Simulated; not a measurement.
C3H4OS can be A, `O=C1CSC1`, or B, `C#CS(C)=O`.

Calculated with an electronic-structure code (gas phase, PBE0-D4/def2-TZVP geometries, no zero-point term in ΔE). CCSD(T)/CBS adds triple-zeta CCSD(T) − MP2 to the extrapolated MP2 energy (def2 sets, frozen cores). Functionals use def2-TZVPP.

A:

Z-matrix (Å, degrees):
```
C
C 1 1.521
S 1 1.829 2 90.3
H 1 1.092 2 113.3 3 117.0
H 1 1.092 2 113.5 3 -117.3
O 2 1.191 1 129.9 3 179.1
C 2 1.521 1 100.1 3 -0.7
H 7 1.092 2 113.5 1 118.0
H 7 1.092 2 113.3 1 -116.3
```

B:

```xyz
9

C    -2.016   -0.041    1.142
C    -1.062    0.337    0.514
S     0.200    1.063   -0.420
C     1.035   -0.490   -0.794
O     1.085    1.835    0.467
H    -2.851   -0.386    1.708
H     1.357   -0.951    0.139
H     0.356   -1.140   -1.347
H     1.897   -0.227   -1.408
```

(1) Which is lower in electronic energy at CCSD(T)/CBS, and by how much? (An estimate is asked.)

(2) Give E(B) − E(A) in kJ/mol with ωB97M-V, B2PLYP, r2SCAN-D4, MP2/def2-TZVPP, HF/def2-TZVPP, CCSD(T)/def2-TZVPP, PBE0-D4. (An estimate is asked.)

(3) Does the order hold for the free energy at 298.15 K (harmonic terms from PBE0-D4)? (Estimate.)

Largest T1 diagnostic: 0.016.

Answers

(1) Computed: A, by 223.0 kJ/mol.

(2) Computed: ωB97M-V 241.0, B2PLYP 221.6, r2SCAN-D4 228.1, MP2/def2-TZVPP 223.2, HF/def2-TZVPP 252.2, CCSD(T)/def2-TZVPP 237.2, PBE0-D4 250.6. None reverses the order clearly.

(3) The calculation gave: Yes: G(B) − G(A) = +211.5 kJ/mol. Modes under 60 cm⁻¹, often nearly free rotors, make the harmonic entropy too high.

In def2-TZVPP, CCSD(T) changes the Hartree–Fock value by −15.0 kJ/mol (the triples alone add −5.5 kJ/mol) and MP2 changes it by −29.0 kJ/mol. From r2SCAN to r2SCAN0 (25 % exact exchange), in def2-TZVPP and without D4, E(B) − E(A) moves by +15.6 kJ/mol.

Wall-clock times of runs on species here (9 atoms): PBE0-D4/def2-TZVPP single point (2 runs), 3.4 to 3.8 s each; r2SCAN-D4/def2-TZVPP single point (2 runs), 4.3 to 7 s each; B97M-V/def2-TZVPP single point (2 runs), 6.5 to 12 s each; PBE0-D4/def2-TZVP relaxation (2 runs), 27 to 36 s each; CCSD(T)/def2-TZVPP single point (2 runs), 82 s to 2.3 min each; PBE0-D4/def2-TZVP vibrational analysis (2 runs), 2.1 to 3 min each. They ran on 2 threads of Arm Neoverse V1 (where recorded). Some hosts were shared, and the program was a development build.
